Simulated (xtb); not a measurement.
# C2H4ClNO (SMILES N/C(Cl)=C\O): GFN1-xTB

What is the solvation energy at fixed shape (GBSA, benzene) of C2H4ClNO at GFN1-xTB? 

Program for the calculation: xtb 6.7.1.

4 further runs of the same task are left out: 4 set aside as unsound or not needed.

## Step 1: The molecule

C2H4ClNO: 9 atoms, total charge 0, spin state singlet. SMILES: `N/C(Cl)=C\O`. The shape was relaxed beforehand at GFN2-xTB. This is one conformer, not always the lowest.

Bond lengths: N1–C2 1.401 Å, C2–Cl3 1.766 Å, C2–C4 1.329 Å, C4–O5 1.349 Å, N1–H6 1.016 Å, N1–H7 1.016 Å, C4–H8 1.077 Å, O5–H9 0.969 Å. Angles: N1–C2–Cl3 118.5°, N1–C2–C4 122.1°, Cl3–C2–C4 119.4°, C2–C4–O5 123.0°, C2–N1–H6 111.8°, C2–N1–H7 111.7°, C2–C4–H8 123.4°, O5–C4–H8 113.6°, C4–O5–H9 107.9°, H6–N1–H7 107.6°.

## Step 2: Energy and gradient at GFN1-xTB

Contents of input.xyz:

```xyz
9

N      0.78840000     0.96162000     0.06372000
C      0.30868000    -0.28054000    -0.37145000
Cl     1.25036000    -1.17676000    -1.56659000
C     -0.82661000    -0.79886000     0.08634000
O     -1.60038000    -0.17857000     1.00063000
H      0.83921000     1.63339000    -0.69708000
H      1.71718000     0.88477000     0.46821000
H     -1.21625000    -1.75021000    -0.23499000
H     -1.17229000     0.65897000     1.23411000
```

Launch:

```sh
$ xtb input.xyz --grad --gfn 1 --chrg 0 --uhf 0 --json > run.log 2> xtb.err
```

Output (excerpt; [...] marks lines left out):

```text
* xtb version 6.7.1
[...]
          :  # basis functions                  34          :
[...]
          :  # electrons                        30          :
[...]
          :  Hamiltonian                  GFN1-xTB          :
[...]
          :  net charge                          0          :
          :  unpaired electrons                  0          :
[...]
   *** convergence criteria satisfied after 9 iterations ***
[...]
         ::                     SUMMARY                     ::
         :::::::::::::::::::::::::::::::::::::::::::::::::::::
         :: total energy             -18.517141766274 Eh    ::
         :: gradient norm              0.017549097718 Eh/a0 ::
         :: HOMO-LUMO gap              4.785219388737 eV    ::
         ::.................................................::
         :: SCC energy               -18.667018982801 Eh    ::
         :: -> electrostatic           0.053139155006 Eh    ::
         :: repulsion energy           0.152850218406 Eh    ::
         :: dispersion energy         -0.002973001879 Eh    ::
         :: halogen bond corr.         0.000000000000 Eh    ::
         :: add. restraining           0.000000000000 Eh    ::
         :: total charge              -0.000000000000 e     ::
         :::::::::::::::::::::::::::::::::::::::::::::::::::::
[...]
        15        2.0000           -0.4082759             -11.1098 (HOMO)
        16                         -0.2324223              -6.3245 (LUMO)
[...]
     #   Z sym  total        # sym  WBO       # sym  WBO       # sym  WBO
 ---------------------------------------------------------------------------
     1   7 N    3.038 --     2 C    1.053     7 H    0.935     6 H    0.934
     2   6 C    3.897 --     4 C    1.797     1 N    1.053     3 Cl   0.920
                             5 O    0.111
     3  17 Cl   1.071 --     2 C    0.920
     4   6 C    3.915 --     2 C    1.797     5 O    1.053     8 H    0.968
     5   8 O    2.061 --     4 C    1.053     9 H    0.854     2 C    0.111
     6   1 H    0.968 --     1 N    0.934
     7   1 H    0.968 --     1 N    0.935
     8   1 H    1.011 --     4 C    0.968
     9   1 H    0.899 --     5 O    0.854
 ---------------------------------------------------------------------------
[...]
          | TOTAL ENERGY              -18.517141766274 Eh   |
          | GRADIENT NORM               0.017549097718 Eh/α |
          | HOMO-LUMO GAP               4.785219388737 eV   |
           -------------------------------------------------
[...]
```

Standard error:

```text
normal termination of xtb
```

Run time: 0.089 s. Hardware: 1 thread of Intel Xeon Platinum 8488C (Sapphire Rapids), shared host.

## Step 3: Energy and one-electron properties at GFN1-xTB (GBSA benzene)

Contents of geom.xyz:

```xyz
9

N      0.788400     0.961620     0.063720
C      0.308680    -0.280540    -0.371450
Cl     1.250360    -1.176760    -1.566590
C     -0.826610    -0.798860     0.086340
O     -1.600380    -0.178570     1.000630
H      0.839210     1.633390    -0.697080
H      1.717180     0.884770     0.468210
H     -1.216250    -1.750210    -0.234990
H     -1.172290     0.658970     1.234110
```

Launch:

```sh
$ xtb geom.xyz --gbsa benzene --vfukui --gfn 1 --wbo > out.txt 2> xtb.err
```

Output:

```text
* xtb version 6.7.1
   ID    Z sym.   atoms
    1    7 N      1
    2    6 C      2, 4
    3   17 Cl     3
    4    8 O      5
    5    1 H      6-9

           -------------------------------------------------
          |                Calculation Setup                |
           -------------------------------------------------

          program call               : xtb geom.xyz --gbsa benzene --vfukui --gfn 1 --wbo
          coordinate file            : geom.xyz
          omp threads                :                     1

           -------------------------------------------------
          |                 G F N 1 - x T B                 |
           -------------------------------------------------

      * Hamiltonian:
        H0-scaling (s, p, d)           1.850000    2.250000    2.000000
        zeta-weighting                 0.000000
      * Dispersion:
        s8                             2.400000
        a1                             0.630000
        a2                             5.000000
        s9                             0.000000
      * Repulsion:
        kExp                           1.500000
        rExp                           1.000000
      * Coulomb:
        alpha                          2.000000
        third order                    atomic
        anisotropic                    false
      * Halogen bond correction:
        rad-scale                      1.300000
        damping                        0.440000

      * Solvation model:               GBSA
        Solvent                        benzene
        Parameter file                 internal GFN1-xTB/GBSA
        Dielectric constant                7.0000E+00
        Reference state                gsolv [1 M gas/solution]
        Free energy shift                  4.2288E-03 Eh       2.6536E+00 kcal/mol
        Temperature                        2.9815E+02 K
        Density                            8.6700E-01 kg/L
        Solvent mass                       7.8110E+01 g/mol
        Interaction kernel             Still
        Born radius scaling (c1)           1.5977E+00
        Born radii integrator          GBOBC
        Born offset                        5.3290E-02 a0       1.0070E-01 AA
        H-bond correction              false
        Ion screening                  false
        Surface tension                    1.0000E-05 Eh       1.5569E+01 dyn/cm
        Grid points                               230 per atom

          ...................................................
          :                      SETUP                      :
          :.................................................:
          :  # basis functions                  34          :
          :  # atomic orbitals                  33          :
          :  # shells                           19          :
          :  # electrons                        30          :
          :  # halogen bonds                     2          :
          :  max. iterations                   250          :
          :  Hamiltonian                  GFN1-xTB          :
          :  restarted?                      false          :
          :  GBSA solvation                   true          :
          :  PC potential                    false          :
          :  electronic temp.          300.0000000     K    :
          :  accuracy                    1.0000000          :
          :  -> integral cutoff          0.2500000E+02      :
          :  -> integral neglect         0.1000000E-07      :
          :  -> SCF convergence          0.1000000E-05 Eh   :
          :  -> wf. convergence          0.2000000E-04 e    :
          :  Broyden damping             0.4000000          :
          :  net charge                          0          :
          :  unpaired electrons                  0          :
          ...................................................

 iter      E             dE          RMSdq      gap      omega  full diag
   1    -18.6606402 -0.186606E+02  0.734E+00    4.98       0.0  T
   2    -18.6750629 -0.144227E-01  0.443E+00    4.81       1.0  T
   3    -18.6739190  0.114387E-02  0.626E-01    4.75       1.0  T
   4    -18.6754226 -0.150362E-02  0.178E-01    4.79       1.0  T
   5    -18.6756870 -0.264405E-03  0.238E-02    4.79       1.4  T
   6    -18.6756889 -0.185503E-05  0.446E-03    4.79       7.5  T
   7    -18.6756889 -0.495375E-07  0.124E-03    4.79      26.8  T
   8    -18.6756889 -0.109773E-07  0.210E-04    4.79     158.9  T
   9    -18.6756889 -0.282512E-09  0.331E-05    4.79    1005.7  T
  10    -18.6756889 -0.456524E-11  0.921E-06    4.79    3620.0  T

   *** convergence criteria satisfied after 10 iterations ***

         #    Occupation            Energy/Eh            Energy/eV
      -------------------------------------------------------------
         1        2.0000           -0.9094925             -24.7485
       ...           ...                  ...                  ...
         9        2.0000           -0.5708892             -15.5347
        10        2.0000           -0.5466898             -14.8762
        11        2.0000           -0.5214445             -14.1892
        12        2.0000           -0.4902648             -13.3408
        13        2.0000           -0.4683414             -12.7442
        14        2.0000           -0.4401338             -11.9766
        15        2.0000           -0.4141498             -11.2696 (HOMO)
        16                         -0.2382635              -6.4835 (LUMO)
        17                         -0.1964637              -5.3460
        18                         -0.1282699              -3.4904
        19                         -0.1138249              -3.0973
        20                         -0.1039866              -2.8296
       ...                                ...                  ...
        33                          0.6128969              16.6778
      -------------------------------------------------------------
                  HL-Gap            0.1758862 Eh            4.7861 eV
             Fermi-level           -0.3262067 Eh           -8.8765 eV

 SCC (total)                   0 d,  0 h,  0 min,  0.011 sec
 SCC setup                      ...        0 min,  0.000 sec (  3.289%)
 Dispersion                     ...        0 min,  0.000 sec (  0.350%)
 classical contributions        ...        0 min,  0.000 sec (  0.241%)
 integral evaluation            ...        0 min,  0.003 sec ( 24.184%)
 iterations                     ...        0 min,  0.003 sec ( 30.078%)
 molecular gradient             ...        0 min,  0.005 sec ( 39.911%)
 printout                       ...        0 min,  0.000 sec (  1.582%)

         :::::::::::::::::::::::::::::::::::::::::::::::::::::
         ::                     SUMMARY                     ::
         :::::::::::::::::::::::::::::::::::::::::::::::::::::
         :: total energy             -18.525811729555 Eh    ::
         :: total w/o Gsasa/hb       -18.522268244348 Eh    ::
         :: gradient norm              0.019360123132 Eh/a0 ::
         :: HOMO-LUMO gap              4.786108131554 eV    ::
         ::.................................................::
         :: SCC energy               -18.675688946082 Eh    ::
         :: -> electrostatic           0.055924539443 Eh    ::
         :: -> Gsolv                  -0.008904675446 Eh    ::
         ::    -> Gelec               -0.005361190239 Eh    ::
         ::    -> Gsasa               -0.007772258204 Eh    ::
         ::    -> Ghb                  0.000000000000 Eh    ::
         ::    -> Gshift               0.004228772997 Eh    ::
         :: repulsion energy           0.152850218406 Eh    ::
         :: dispersion energy         -0.002973001879 Eh    ::
         :: halogen bond corr.         0.000000000000 Eh    ::
         :: add. restraining           0.000000000000 Eh    ::
         :: total charge              -0.000000000000 e     ::
         :::::::::::::::::::::::::::::::::::::::::::::::::::::

Fukui index Calculation

Run single point for reduced species

 iter      E             dE          RMSdq      gap      omega  full diag
   1    -18.8168194 -0.188168E+02  0.204E+00    1.14       0.0  T
   2    -18.8467087 -0.298893E-01  0.935E-01    0.41       1.0  T
   3    -18.8479325 -0.122388E-02  0.557E-01    0.29       1.0  T
   4    -18.8480843 -0.151758E-03  0.135E-01    0.27       1.0  T
   5    -18.8480982 -0.138976E-04  0.357E-02    0.29       1.0  T
   6    -18.8480991 -0.880381E-06  0.106E-02    0.29       3.1  T
   7    -18.8480991 -0.445651E-07  0.212E-03    0.29      15.7  T
   8    -18.8480991 -0.660343E-08  0.346E-04    0.29      96.3  T
   9    -18.8480991 -0.382453E-09  0.448E-05    0.29     743.8  T
  10    -18.8480991 -0.114468E-10  0.196E-05    0.29    1696.5  T
     SCC iter.                  ...        0 min,  0.003 sec
     gradient                   ...        0 min,  0.005 sec

Run single point for oxidized species

 iter      E             dE          RMSdq      gap      omega  full diag
   1    -18.1880787 -0.181881E+02  0.164E+00    4.79       0.0  T
   2    -18.2079229 -0.198442E-01  0.175E+00    4.38       1.0  T
   3    -18.2115570 -0.363412E-02  0.119E+00    4.45       1.0  T
   4    -18.2115178  0.392011E-04  0.381E-01    4.54       1.0  T
   5    -18.2127975 -0.127970E-02  0.147E-01    4.52       1.0  T
   6    -18.2128938 -0.962601E-04  0.641E-02    4.51       1.0  T
   7    -18.2128463  0.475105E-04  0.894E-02    4.50       1.0  T
   8    -18.2128806 -0.343010E-04  0.515E-02    4.50       1.0  T
   9    -18.2128986 -0.180042E-04  0.108E-02    4.50       3.1  T
  10    -18.2128992 -0.593614E-06  0.641E-03    4.50       5.2  T
  11    -18.2128995 -0.255012E-06  0.317E-04    4.50     105.0  T
  12    -18.2128995 -0.262204E-09  0.285E-04    4.50     116.9  T
  13    -18.2128995 -0.584709E-09  0.176E-05    4.50    1894.4  T
  14    -18.2128995 -0.168043E-11  0.101E-05    4.50    3314.4  T
     SCC iter.                  ...        0 min,  0.004 sec
     gradient                   ...        0 min,  0.043 sec

Fukui functions:
     #        f(+)     f(-)     f(0)
     1N       0.026    0.053    0.040
     2C       0.128    0.062    0.095
     3Cl      0.275    0.432    0.353
     4C       0.232    0.114    0.173
     5O       0.079    0.111    0.095
     6H       0.057    0.055    0.056
     7H       0.055    0.049    0.052
     8H       0.097    0.076    0.087
     9H       0.052    0.048    0.050
           -------------------------------------------------
          |                Property Printout                |
           -------------------------------------------------

    * Orbital Energies and Occupations

         #    Occupation            Energy/Eh            Energy/eV
      -------------------------------------------------------------
         1        2.0000           -0.9094925             -24.7485
       ...           ...                  ...                  ...
         3        2.0000           -0.7800599             -21.2265
         4        2.0000           -0.6872291             -18.7005
         5        2.0000           -0.6617766             -18.0079
         6        2.0000           -0.6056787             -16.4814
         7        2.0000           -0.5907815             -16.0760
         8        2.0000           -0.5887956             -16.0219
         9        2.0000           -0.5708892             -15.5347
        10        2.0000           -0.5466898             -14.8762
        11        2.0000           -0.5214445             -14.1892
        12        2.0000           -0.4902648             -13.3408
        13        2.0000           -0.4683414             -12.7442
        14        2.0000           -0.4401338             -11.9766
        15        2.0000           -0.4141498             -11.2696 (HOMO)
        16                         -0.2382635              -6.4835 (LUMO)
        17                         -0.1964637              -5.3460
        18                         -0.1282699              -3.4904
        19                         -0.1138249              -3.0973
        20                         -0.1039866              -2.8296
        21                         -0.0672463              -1.8299
        22                         -0.0409818              -1.1152
        23                         -0.0387579              -1.0547
        24                         -0.0382134              -1.0398
        25                         -0.0133420              -0.3631
        26                          0.1246858               3.3929
       ...                                ...                  ...
        33                          0.6128969              16.6778
      -------------------------------------------------------------
                  HL-Gap            0.1758862 Eh            4.7861 eV
             Fermi-level           -0.3262067 Eh           -8.8765 eV

  Mulliken/CM5 charges         n(s)   n(p)   n(d)
     1N    -0.47730 -0.92287   1.452  4.026  0.000
     2C     0.15059  0.20146   1.040  2.810  0.000
     3Cl   -0.17713 -0.17467   1.952  5.230 -0.005
     4C     0.18502  0.15979   0.995  2.820  0.000
     5O    -0.52444 -0.72733   1.693  4.831  0.000
     6H     0.22144  0.40862   0.779  0.000  0.000
     7H     0.22125  0.40859   0.779  0.000  0.000
     8H     0.04312  0.10946   0.957  0.000  0.000
     9H     0.35745  0.53696   0.643  0.000  0.000

Wiberg/Mayer (AO) data.
largest (>0.10) Wiberg bond orders for each atom

 ---------------------------------------------------------------------------
     #   Z sym  total        # sym  WBO       # sym  WBO       # sym  WBO
 ---------------------------------------------------------------------------
     1   7 N    3.037 --     2 C    1.058     7 H    0.930     6 H    0.929
     2   6 C    3.902 --     4 C    1.801     1 N    1.058     3 Cl   0.920
                             5 O    0.108
     3  17 Cl   1.072 --     2 C    0.920
     4   6 C    3.911 --     2 C    1.801     5 O    1.044     8 H    0.968
     5   8 O    2.043 --     4 C    1.044     9 H    0.848     2 C    0.108
     6   1 H    0.962 --     1 N    0.929
     7   1 H    0.962 --     1 N    0.930
     8   1 H    1.011 --     4 C    0.968
     9   1 H    0.895 --     5 O    0.848
 ---------------------------------------------------------------------------

Topologies differ in total number of bonds
Writing topology from bond orders to xtbtopo.mol

 dipole moment from electron density (au)
     X       Y       Z
   0.7913   0.9282  -0.0026  total (Debye):    3.100

           -------------------------------------------------
          | TOTAL ENERGY              -18.525811729555 Eh   |
          | GRADIENT NORM               0.019360123132 Eh/α |
          | HOMO-LUMO GAP               4.786108131554 eV   |
           -------------------------------------------------

------------------------------------------------------------------------
------------------------------------------------------------------------
 total:
 * wall-time:     0 d,  0 h,  0 min,  0.084 sec
 *  cpu-time:     0 d,  0 h,  0 min,  0.046 sec
 * ratio c/w:     0.541 speedup
 SCF:
 * wall-time:     0 d,  0 h,  0 min,  0.012 sec
 *  cpu-time:     0 d,  0 h,  0 min,  0.012 sec
 * ratio c/w:     1.000 speedup
```

Standard error:

```text
normal termination of xtb
```

Run time: 0.17 s. Hardware: 1 thread of Intel Xeon Platinum 8488C (Sapphire Rapids), shared host.

Atomic charges (e):

```
atom  Mulliken     CM5
  N1    -0.477  -0.923
  C2    +0.151  +0.201
 Cl3    -0.177  -0.175
  C4    +0.185  +0.160
  O5    -0.524  -0.727
  H6    +0.221  +0.409
  H7    +0.221  +0.409
  H8    +0.043  +0.109
  H9    +0.357  +0.537
```

## Step 4: What came out

Level: GFN1-xTB.

```
                                        quantity         value
                         gas phase: total energy  -18.51714 Eh
                        gas phase: dipole moment        2.90 D
                          gas phase: HOMO energy     -11.11 eV
                          gas phase: LUMO energy      -6.32 eV
                        gas phase: HOMO–LUMO gap       4.79 eV
                    gas phase: dispersion energy  -7.81 kJ/mol
             gas phase: largest force on an atom    0.517 eV/Å
                     GBSA, benzene: total energy  -18.52581 Eh
                    GBSA, benzene: dipole moment        3.10 D
                      GBSA, benzene: HOMO energy     -11.27 eV
                      GBSA, benzene: LUMO energy      -6.48 eV
                    GBSA, benzene: HOMO–LUMO gap       4.79 eV
                GBSA, benzene: dispersion energy  -7.81 kJ/mol
       GBSA, benzene: solvent term in the energy  -23.4 kJ/mol
energy change from gas to solvent at fixed shape     -0.236 eV
```

In words: The solvent model (GBSA, benzene) lowers the energy by 0.24 eV (−5.4 kcal/mol) at the same shape. The largest force (gas phase) is 0.52 eV/Å: the shape isn't a stationary point for this species at this level. Mulliken charges (GBSA, benzene) run from -0.52 on O5 to +0.36 on H9.
